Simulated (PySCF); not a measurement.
# MgB⁺: the SCF solver's settings, part 3 of 4

PySCF 2.14.0; each run moves one setting of the base script, with the edits that it forces. Earlier steps stand in the parts before.

## (5) Initial guess 1e

Run 3 changes initial guess: minao → 1e.

input.py

```python
from pyscf import gto, scf, mcscf, mrpt

mol = gto.M(
    atom='Mg 0 0 0; B 0 0 2.27',
    basis='3-21g',
    charge=1,
    spin=0,
    verbose=4,
)
mf = scf.RHF(mol)
mf = mf.density_fit(auxbasis='def2-universal-jkfit')
mf.init_guess = '1e'
mf.kernel()
mc = mcscf.CASSCF(mf, 8, 10)
mc.kernel()
mc.analyze()
mrpt.NEVPT(mc).kernel()
mf.dip_moment()
print('orbital energies (hartree):', mf.mo_energy[..., max(0, mol.nelec[1]-3):mol.nelec[0]+3].round(4))
```

Run with:

```
$ OMP_NUM_THREADS=1 python input.py
```

Standard output:

```text
PySCF version 2.14.0

[INPUT] verbose = 4
[INPUT] num. atoms = 2
[INPUT] num. electrons = 16
[INPUT] charge = 1
[INPUT] spin (= nelec alpha-beta = 2S) = 0
[INPUT] symmetry False subgroup None
[INPUT] Mole.unit = angstrom
[INPUT] Symbol           X                Y                Z      unit          X                Y                Z       unit  Magmom
[INPUT]  1 Mg     0.000000000000   0.000000000000   0.000000000000 AA    0.000000000000   0.000000000000   0.000000000000 Bohr   0.0
[INPUT]  2 B      0.000000000000   0.000000000000   2.270000000000 AA    0.000000000000   0.000000000000   4.289678302763 Bohr   0.0

nuclear repulsion = 13.9870628437004
number of shells = 12
number of NR pGTOs = 42
number of NR cGTOs = 22
basis = 3-21g
ecp = {}

******** <class 'pyscf.df.df_jk.DFRHF'> ********
method = DFRHF
initial guess = 1e
damping factor = 0
level_shift factor = 0
DIIS = <class 'pyscf.scf.diis.CDIIS'>
diis_start_cycle = 1
diis_space = 8
diis_damp = 0
SCF conv_tol = 1e-09
SCF conv_tol_grad = None
SCF max_cycles = 50
direct_scf = False
Set gradient conv threshold to 3.16228e-05
Initial guess from hcore.
  HOMO = -6.10689244925138  LUMO = -5.59720529971386  gap/eV = 13.86929
******** <class 'pyscf.df.df.DF'> ********
auxbasis = def2-universal-jkfit
init E= -221.167096861442
  HOMO = -0.302867219818961  LUMO = -0.176915000307503  gap/eV = 3.42733
cycle= 1 E= -222.522880621557  delta_E= -1.36  |g|= 0.334  |ddm|= 5.54
  HOMO = -0.412585948458973  LUMO = -0.240365865494177  gap/eV = 4.68635
cycle= 2 E= -222.602907874495  delta_E= -0.08  |g|= 0.124  |ddm|= 0.941
  HOMO = -0.474369052263807  LUMO = -0.213720311888707  gap/eV = 7.09261
cycle= 3 E= -222.612230045931  delta_E= -0.00932  |g|= 0.0387  |ddm|= 0.237
  HOMO = -0.475046449061024  LUMO = -0.202352773055819  gap/eV = 7.42037
cycle= 4 E= -222.613820088312  delta_E= -0.00159  |g|= 0.0067  |ddm|= 0.136
  HOMO = -0.473966686768321  LUMO = -0.203631438188998  gap/eV = 7.35620
cycle= 5 E= -222.613883827088  delta_E= -6.37e-05  |g|= 0.00106  |ddm|= 0.0322
  HOMO = -0.474694444799707  LUMO = -0.203061833787503  gap/eV = 7.39150
cycle= 6 E= -222.613884922175  delta_E= -1.1e-06  |g|= 0.000162  |ddm|= 0.00428
  HOMO = -0.474608809423505  LUMO = -0.203085222527957  gap/eV = 7.38853
cycle= 7 E= -222.613884955376  delta_E= -3.32e-08  |g|= 3.36e-05  |ddm|= 0.000891
  HOMO = -0.474622919777616  LUMO = -0.203073601406977  gap/eV = 7.38923
cycle= 8 E= -222.613884956865  delta_E= -1.49e-09  |g|= 6.8e-06  |ddm|= 0.000217
  HOMO = -0.474622536596883  LUMO = -0.203075124569845  gap/eV = 7.38918
cycle= 9 E= -222.613884956913  delta_E= -4.83e-11  |g|= 9.9e-07  |ddm|= 3.73e-05
  HOMO = -0.474622998482089  LUMO = -0.203074835685987  gap/eV = 7.38920
Extra cycle  E= -222.613884956913  delta_E= -6.82e-13  |g|= 2.91e-07  |ddm|= 2.06e-06
converged SCF energy = -222.613884956913

******** <class 'pyscf.mcscf.df.DFCASSCF'> ********
CAS (5e+5e, 8o), ncore = 3, nvir = 11
max_cycle_macro = 50
max_cycle_micro = 4
conv_tol = 1e-07
conv_tol_grad = None
orbital rotation max_stepsize = 0.02
orbital rotation threshold for CI restart = 0.01
augmented hessian ah_max_cycle = 30
augmented hessian ah_conv_tol = 1e-12
augmented hessian ah_linear dependence = 1e-14
augmented hessian ah_level shift = 1e-08
augmented hessian ah_start_tol = 2.5
augmented hessian ah_start_cycle = 3
augmented hessian ah_grad_trust_region = 3
kf_trust_region = 3
kf_interval = 4
ci_response_space = 4
ci_grad_trust_region = 3
with_dep4 0
natorb = False
canonicalization = True
sorting_mo_energy = False
ao2mo_level = 2
internal_rotation = False
******** <class 'pyscf.fci.direct_spin1.FCISolver'> ********
max. cycles = 50
conv_tol = 1e-08
davidson only = False
linear dependence = 1e-12
level shift = 0.001
max iter space = 12
nroots = 1
pspace_size = 400
spin = None
DFCASCI/DFCASSCF: density fitting for JK matrix and 2e integral transformation
CASCI E = -222.643793185434  S^2 = 0.0000000
Set conv_tol_grad to 0.000316228
macro iter   1 ( 21 JK    4 micro), CASSCF E = -222.673108711376  dE = -2.93155259e-02  S^2 = 0.0000000
               |grad[o]|=0.0567  |grad[c]|=0.0368  |ddm|=0.109  |maxRot[o]|=0.312
macro iter   2 ( 21 JK    4 micro), CASSCF E = -222.683974016636  dE = -1.08653053e-02  S^2 = 0.0000000
               |grad[o]|=0.0315  |grad[c]|=0.0217  |ddm|=0.0296  |maxRot[o]|=0.276
macro iter   3 ( 19 JK    4 micro), CASSCF E = -222.684194664427  dE = -2.20647791e-04  S^2 = 0.0000000
               |grad[o]|=0.0055  |grad[c]|=0.00309  |ddm|=0.00136  |maxRot[o]|=0.063
macro iter   4 (  7 JK    2 micro), CASSCF E = -222.684201294206  dE = -6.62977916e-06  S^2 = 0.0000000
               |grad[o]|=0.0013  |grad[c]|=0.00508  |ddm|=0.000174  |maxRot[o]|=0.0699
macro iter   5 (  7 JK    2 micro), CASSCF E = -222.684206718301  dE = -5.42409555e-06  S^2 = 0.0000000
               |grad[o]|=0.0011  |grad[c]|=0.00536  |ddm|=0.000215  |maxRot[o]|=0.0699
macro iter   6 (  7 JK    2 micro), CASSCF E = -222.684211320333  dE = -4.60203145e-06  S^2 = 0.0000000
               |grad[o]|=0.000918  |grad[c]|=0.00574  |ddm|=0.000223  |maxRot[o]|=0.0699
macro iter   7 (  7 JK    2 micro), CASSCF E = -222.684215157157  dE = -3.83682433e-06  S^2 = 0.0000000
               |grad[o]|=0.000753  |grad[c]|=0.00627  |ddm|=0.000256  |maxRot[o]|=0.0699
macro iter   8 (  7 JK    2 micro), CASSCF E = -222.684218213813  dE = -3.05665597e-06  S^2 = 0.0000000
               |grad[o]|=0.000596  |grad[c]|=0.00691  |ddm|=0.000271  |maxRot[o]|=0.0699
macro iter   9 (  7 JK    2 micro), CASSCF E = -222.684220469009  dE = -2.25519565e-06  S^2 = 0.0000000
               |grad[o]|=0.000444  |grad[c]|=0.00764  |ddm|=0.000292  |maxRot[o]|=0.0699
macro iter  10 (  7 JK    2 micro), CASSCF E = -222.684221919906  dE = -1.45089737e-06  S^2 = 0.0000000
               |grad[o]|=0.000295  |grad[c]|=0.00839  |ddm|=0.000313  |maxRot[o]|=0.0699
macro iter  11 (  5 JK    1 micro), CASSCF E = -222.684222602736  dE = -6.82829295e-07  S^2 = 0.0000000
               |grad[o]|=0.000148  |grad[c]|=0.00617  |ddm|=0.000256  |maxRot[o]|=0.0599
macro iter  12 (  1 JK    1 micro), CASSCF E = -222.684222602807  dE = -7.19921900e-11  S^2 = 0.0000000
               |grad[o]|=2.82e-05  |grad[c]|=1.49e-05  |ddm|=    0  |maxRot[o]|=    0
1-step CASSCF converged in  12 macro (116 JK  28 micro) steps
CASSCF canonicalization
Density matrix diagonal elements [1.99999171 1.99999916 1.99999916 1.91018742 1.73801362 0.23759408
 0.05710742 0.05710742]
CASSCF energy = -222.684222602807
CASCI E = -222.684222602807  E(CI) = -46.9740945883418  S^2 = 0.0000000
Natural occ [1.99999916 1.99999916 1.99999439 1.92069754 1.73638669 0.22870821
 0.05710742 0.05710742]
Natural orbital (expansion on meta-Lowdin AOs) in CAS space
               #1        #2        #3        #4        #5
0 Mg 1s         -0.00000  -0.00000   0.00026  -0.00017  -0.00031
0 Mg 2s         -0.00000  -0.00000  -0.53369   0.00086   0.00006
0 Mg 3s          0.00000   0.00000  -0.00012   0.44552  -0.57402
0 Mg 4s          0.00000   0.00000  -0.00008  -0.05951   0.05983
0 Mg 2px         0.87272   0.48819  -0.00000  -0.00000   0.00000
0 Mg 2py         0.48819  -0.87272   0.00000   0.00000  -0.00000
0 Mg 2pz         0.00000   0.00000   0.79064   0.00240  -0.00028
0 Mg 3px         0.00294   0.00164  -0.00000   0.00000  -0.00000
0 Mg 3py         0.00164  -0.00294   0.00000   0.00000  -0.00000
0 Mg 3pz         0.00000   0.00000   0.00434   0.01651   0.01893
0 Mg 4px        -0.00365  -0.00204   0.00000  -0.00000   0.00000
0 Mg 4py        -0.00204   0.00365  -0.00000   0.00000   0.00000
0 Mg 4pz        -0.00000  -0.00000  -0.00593  -0.04155   0.01258
1 B 1s           0.00000   0.00000  -0.29999   0.00103  -0.00113
1 B 2s          -0.00000  -0.00000  -0.00144   0.81686   0.57092
1 B 3s          -0.00000  -0.00000   0.00412   0.02171   0.04280
1 B 2px         -0.00084  -0.00047   0.00000  -0.00000   0.00000
1 B 2py         -0.00047   0.00084  -0.00000  -0.00000   0.00000
1 B 2pz          0.00000   0.00000   0.00084  -0.35743   0.58185
1 B 3px          0.00026   0.00014  -0.00000   0.00000   0.00000
1 B 3py          0.00014  -0.00026   0.00000  -0.00000   0.00000
1 B 3pz          0.00000   0.00000   0.00061  -0.02179  -0.00860
               #6        #7        #8
0 Mg 1s          0.00083  -0.00000  -0.00000
0 Mg 2s         -0.00427   0.00000   0.00000
0 Mg 3s          0.66221  -0.00000   0.00000
0 Mg 4s         -0.07903   0.00000  -0.00000
0 Mg 2px         0.00000   0.00072   0.00070
0 Mg 2py        -0.00000   0.00070  -0.00072
0 Mg 2pz        -0.00290  -0.00000  -0.00000
0 Mg 3px        -0.00000  -0.02673  -0.02600
0 Mg 3py         0.00000  -0.02600   0.02673
0 Mg 3pz        -0.14223  -0.00000   0.00000
0 Mg 4px         0.00000  -0.01802  -0.01753
0 Mg 4py         0.00000  -0.01753   0.01802
0 Mg 4pz         0.04125  -0.00000  -0.00000
1 B 1s          -0.00269   0.00000   0.00000
1 B 2s          -0.04430  -0.00000  -0.00000
1 B 3s          -0.12580   0.00000   0.00000
1 B 2px          0.00000   0.71274   0.69334
1 B 2py          0.00000   0.69334  -0.71274
1 B 2pz          0.71795  -0.00000   0.00000
1 B 3px         -0.00000  -0.06895  -0.06707
1 B 3py         -0.00000  -0.06707   0.06895
1 B 3pz          0.00518   0.00000   0.00000
<mo_coeff-mcscf|mo_coeff-hf>  1      1        0.99999948
<mo_coeff-mcscf|mo_coeff-hf>  2      2        0.95274349
<mo_coeff-mcscf|mo_coeff-hf>  3      3        0.81426032
<mo_coeff-mcscf|mo_coeff-hf>  3      4        0.57832254
<mo_coeff-mcscf|mo_coeff-hf>  4      3       -0.54019436
<mo_coeff-mcscf|mo_coeff-hf>  4      4        0.78655180
<mo_coeff-mcscf|mo_coeff-hf>  5      5        1.00000000
<mo_coeff-mcscf|mo_coeff-hf>  6      6        1.00000000
<mo_coeff-mcscf|mo_coeff-hf>  7      7        0.99965893
<mo_coeff-mcscf|mo_coeff-hf>  8      8        0.99830691
<mo_coeff-mcscf|mo_coeff-hf>  9      9        0.94833945
<mo_coeff-mcscf|mo_coeff-hf>  10     10       0.73104602
<mo_coeff-mcscf|mo_coeff-hf>  10     12      -0.58856331
<mo_coeff-mcscf|mo_coeff-hf>  11     11       0.73104602
<mo_coeff-mcscf|mo_coeff-hf>  11     13      -0.58856331
<mo_coeff-mcscf|mo_coeff-hf>  12     11      -0.53279445
<mo_coeff-mcscf|mo_coeff-hf>  12     12       0.62987418
<mo_coeff-mcscf|mo_coeff-hf>  12     13      -0.41243688
<mo_coeff-mcscf|mo_coeff-hf>  13     10       0.53279445
<mo_coeff-mcscf|mo_coeff-hf>  13     12       0.41243688
<mo_coeff-mcscf|mo_coeff-hf>  13     13       0.62987418
<mo_coeff-mcscf|mo_coeff-hf>  14     14       0.98863169
<mo_coeff-mcscf|mo_coeff-hf>  15     15       0.96936129
<mo_coeff-mcscf|mo_coeff-hf>  16     16       0.99939886
<mo_coeff-mcscf|mo_coeff-hf>  17     17       0.99939886
<mo_coeff-mcscf|mo_coeff-hf>  18     18       0.98682659
<mo_coeff-mcscf|mo_coeff-hf>  19     19       0.83040697
<mo_coeff-mcscf|mo_coeff-hf>  19     20       0.49173475
<mo_coeff-mcscf|mo_coeff-hf>  20     19      -0.49173475
<mo_coeff-mcscf|mo_coeff-hf>  20     20       0.83040697
<mo_coeff-mcscf|mo_coeff-hf>  21     21       0.98968787
<mo_coeff-mcscf|mo_coeff-hf>  22     22       0.99930919
** Largest CI components **
  [alpha occ-orbitals] [beta occ-orbitals]            CI coefficient
  [0 1 2 3 4]          [0 1 2 3 4]                    -0.906280381190
  [0 1 2 3 5]          [0 1 2 3 5]                     0.324609150590
  [0 1 2 4 6]          [0 1 2 4 6]                     0.121324993967
  [0 1 2 4 7]          [0 1 2 4 7]                     0.121324993967
 ** Mulliken pop on meta-lowdin orthogonal AOs  **
 ** Mulliken pop  **
pop of  0 Mg 1s           2.00000
pop of  0 Mg 2s           1.99991
pop of  0 Mg 3s           1.05369
pop of  0 Mg 4s           0.01447
pop of  0 Mg 2px          1.99994
pop of  0 Mg 2py          1.99994
pop of  0 Mg 2pz          1.99960
pop of  0 Mg 3px          0.00010
pop of  0 Mg 3py          0.00010
pop of  0 Mg 3pz          0.00601
pop of  0 Mg 4px          0.00007
pop of  0 Mg 4py          0.00007
pop of  0 Mg 4pz          0.00413
pop of  1 B 1s            1.99981
pop of  1 B 2s            1.84805
pop of  1 B 3s            0.00782
pop of  1 B 2px           0.05647
pop of  1 B 2py           0.05647
pop of  1 B 2pz           0.95121
pop of  1 B 3px           0.00053
pop of  1 B 3py           0.00053
pop of  1 B 3pz           0.00109
 ** Mulliken atomic charges  **
charge of    0Mg =      0.92197
charge of    1B =      0.07803
Mulliken spin population analysis on meta-Lowdin AOs:
 ** Mulliken pop on meta-lowdin orthogonal AOs  **
 ** Mulliken pop  **
pop of  0 Mg 1s          -0.00000
pop of  0 Mg 2s           0.00000
pop of  0 Mg 3s           0.00000
pop of  0 Mg 4s           0.00000
pop of  0 Mg 2px          0.00000
pop of  0 Mg 2py         -0.00000
pop of  0 Mg 2pz          0.00000
pop of  0 Mg 3px         -0.00000
pop of  0 Mg 3py         -0.00000
pop of  0 Mg 3pz          0.00000
pop of  0 Mg 4px         -0.00000
pop of  0 Mg 4py         -0.00000
pop of  0 Mg 4pz         -0.00000
pop of  1 B 1s           -0.00000
pop of  1 B 2s            0.00000
pop of  1 B 3s            0.00000
pop of  1 B 2px          -0.00000
pop of  1 B 2py          -0.00000
pop of  1 B 2pz          -0.00000
pop of  1 B 3px          -0.00000
pop of  1 B 3py           0.00000
pop of  1 B 3pz           0.00000
 ** Mulliken atomic charges  **
charge of    0Mg =     12.00000
charge of    1B =      5.00000
spop of 0 Mg 1s        -0.00000
spop of 0 Mg 2s         0.00000
spop of 0 Mg 3s         0.00000
spop of 0 Mg 4s         0.00000
spop of 0 Mg 2px        0.00000
spop of 0 Mg 2py       -0.00000
spop of 0 Mg 2pz        0.00000
spop of 0 Mg 3px       -0.00000
spop of 0 Mg 3py       -0.00000
spop of 0 Mg 3pz        0.00000
spop of 0 Mg 4px       -0.00000
spop of 0 Mg 4py       -0.00000
spop of 0 Mg 4pz       -0.00000
spop of 1 B 1s         -0.00000
spop of 1 B 2s          0.00000
spop of 1 B 3s          0.00000
spop of 1 B 2px        -0.00000
spop of 1 B 2py        -0.00000
spop of 1 B 2pz        -0.00000
spop of 1 B 3px        -0.00000
spop of 1 B 3py         0.00000
spop of 1 B 3pz         0.00000
Mulliken atomic spins:
spin of  0Mg =      0.00000
spin of  1B =     -0.00000

******** <class 'pyscf.mrpt.nevpt2.NEVPT'> ********
NEVPT2 (5e+5e, 8o), ncore = 3, nvir = 11
root = 0

WARN: Active orbitals [0 1] (occs = [1.99999916 1.99999916]) are canonicalized with core orbitals

Natural occ [1.99999916 1.99999916 1.99999439 1.92069754 1.73638669 0.22870821
 0.05710742 0.05710742]
Natural orbital (expansion on meta-Lowdin AOs) in CAS space
               #1        #2        #3        #4        #5
0 Mg 1s          0.00000  -0.00000   0.00026  -0.00017  -0.00031
0 Mg 2s          0.00000   0.00000  -0.53369   0.00086   0.00006
0 Mg 3s          0.00000   0.00000  -0.00012   0.44552  -0.57402
0 Mg 4s         -0.00000  -0.00000  -0.00008  -0.05951   0.05983
0 Mg 2px         0.98582   0.16774  -0.00000  -0.00000   0.00000
0 Mg 2py         0.16774  -0.98582   0.00000   0.00000  -0.00000
0 Mg 2pz         0.00000   0.00000   0.79064   0.00240  -0.00028
0 Mg 3px         0.00332   0.00057  -0.00000   0.00000  -0.00000
0 Mg 3py         0.00057  -0.00332   0.00000   0.00000  -0.00000
0 Mg 3pz         0.00000   0.00000   0.00434   0.01651   0.01893
0 Mg 4px        -0.00413  -0.00070   0.00000  -0.00000   0.00000
0 Mg 4py        -0.00070   0.00413  -0.00000   0.00000   0.00000
0 Mg 4pz        -0.00000  -0.00000  -0.00593  -0.04155   0.01258
1 B 1s          -0.00000  -0.00000  -0.29999   0.00103  -0.00113
1 B 2s          -0.00000  -0.00000  -0.00144   0.81686   0.57092
1 B 3s           0.00000   0.00000   0.00412   0.02171   0.04280
1 B 2px         -0.00094  -0.00016   0.00000  -0.00000   0.00000
1 B 2py         -0.00016   0.00094  -0.00000  -0.00000   0.00000
1 B 2pz          0.00000   0.00000   0.00084  -0.35743   0.58185
1 B 3px          0.00029   0.00005  -0.00000   0.00000   0.00000
1 B 3py          0.00005  -0.00029   0.00000  -0.00000   0.00000
1 B 3pz          0.00000   0.00000   0.00061  -0.02179  -0.00860
               #6        #7        #8
0 Mg 1s          0.00083  -0.00000  -0.00000
0 Mg 2s         -0.00427   0.00000   0.00000
0 Mg 3s          0.66221  -0.00000   0.00000
0 Mg 4s         -0.07903   0.00000  -0.00000
0 Mg 2px         0.00000   0.00072   0.00070
0 Mg 2py        -0.00000   0.00070  -0.00072
0 Mg 2pz        -0.00290  -0.00000  -0.00000
0 Mg 3px        -0.00000  -0.02673  -0.02600
0 Mg 3py         0.00000  -0.02600   0.02673
0 Mg 3pz        -0.14223  -0.00000   0.00000
0 Mg 4px         0.00000  -0.01802  -0.01753
0 Mg 4py         0.00000  -0.01753   0.01802
0 Mg 4pz         0.04125  -0.00000  -0.00000
1 B 1s          -0.00269   0.00000   0.00000
1 B 2s          -0.04430  -0.00000  -0.00000
1 B 3s          -0.12580   0.00000   0.00000
1 B 2px          0.00000   0.71274   0.69334
1 B 2py          0.00000   0.69334  -0.71274
1 B 2pz          0.71795  -0.00000   0.00000
1 B 3px         -0.00000  -0.06895  -0.06707
1 B 3py         -0.00000  -0.06707   0.06895
1 B 3pz          0.00518   0.00000   0.00000
<CAS-nat-orb|mo-hf>  4      5        0.47334736
<CAS-nat-orb|mo-hf>  4      6        0.88087585
<CAS-nat-orb|mo-hf>  5      5       -0.88087585
<CAS-nat-orb|mo-hf>  5      6        0.47334736
<CAS-nat-orb|mo-hf>  6      3       -0.54019689
<CAS-nat-orb|mo-hf>  6      4        0.78654849
<CAS-nat-orb|mo-hf>  7      7        0.97633932
<CAS-nat-orb|mo-hf>  8      8        0.97369655
<CAS-nat-orb|mo-hf>  9      9        0.94520305
<CAS-nat-orb|mo-hf>  10     10       0.68250041
<CAS-nat-orb|mo-hf>  10     12      -0.46894383
<CAS-nat-orb|mo-hf>  10     13      -0.42066165
<CAS-nat-orb|mo-hf>  11     11       0.68250041
<CAS-nat-orb|mo-hf>  11     12       0.42066165
<CAS-nat-orb|mo-hf>  11     13      -0.46894383
Using density fitting integrals for NEVPT2
Sr    (-1)',   E = -0.00450011272447
Si    (+1)',   E = -0.00001527383184
Sijrs (0)  ,   E = -0.00026002042050
Sijr  (+1) ,   E = -0.00013609400392
Srsi  (-1) ,   E = -0.00092068791422
Srs   (-2) ,   E = -0.00660043049982
Sij   (+2) ,   E = -0.00002222977387
Sir   (0)' ,   E = -0.00049960233479
Nevpt2 Energy = -0.012954451503418

WARN: System has nonzero charge 1; the dipole moment is origin-dependent.
Location of origin: [0. 0. 0.]

Dipole moment(X, Y, Z, Debye): -0.00000, -0.00000,  0.23170
orbital energies (hartree): [-2.5051 -0.7607 -0.4746 -0.2031 -0.1802 -0.1802]
```

It took 3.5 s on 1 thread of Arm Neoverse V2, shared host.

Result: E(SCF) = -222.613885 Eh (no change), 9 cycles, E(CAS) − E(SCF) = -0.07034 Eh, NEVPT2 = -0.01295 Eh.

Natural occupations of the active orbitals: 2.00, 2.00, 2.00, 1.92, 1.74, 0.23, 0.06, 0.06. 2 lie more than 0.1 from a whole number, so several configurations matter.

[end of part 3 of 4]
